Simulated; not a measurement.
Harmonic frequencies (cm⁻¹) at PBE0-D4/def2-TZVP from the program: 203, 211, 403, 429, 561, 563, 570, 814, 1217, 1372, 1374, 1942.

Problem. Which molecule is it?
A. `FC(F)=C(F)F`
B. `F/C=C/C(F)F`
C. `C=C(F)F`
D. `C=CCF`

Solution. A.

Wall-clock times of runs on species here: PBE0-D4/def2-TZVP vibrational analysis (4 runs), 80 to 95 s each. They ran on 2 to 4 threads of AMD EPYC 7R13 or Arm Neoverse V2 (where recorded). Some shared hosts; development build.
